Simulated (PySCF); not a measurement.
The numbers are results of B3LYP-D3(BJ)/def2-TZVP // B3LYP-D3(BJ)/def2-SVP (PySCF 2.14.0), not measurements. Gas-phase values, no solvent. B3LYP has the VWN-RPA correlation part, as in Gaussian. Excitations are Tamm–Dancoff values on a coarser integration grid. The basis has no diffuse functions, so Rydberg states are missing or too high.

Reference species (SMILES): `c1ccncc1` (neutral, multiplicity 1).

| Item | Result |
|---|---|
| T1 excitation (TDA) | 4.11 eV |

Changed species: `CN(C)C` (free base N(CH3)3; the reference has free base pyridine).

Task: Give the shifts of the T1 excitation (TDA).

Result: the T1 excitation (TDA) increases by 1.44 eV, to 5.55 eV.
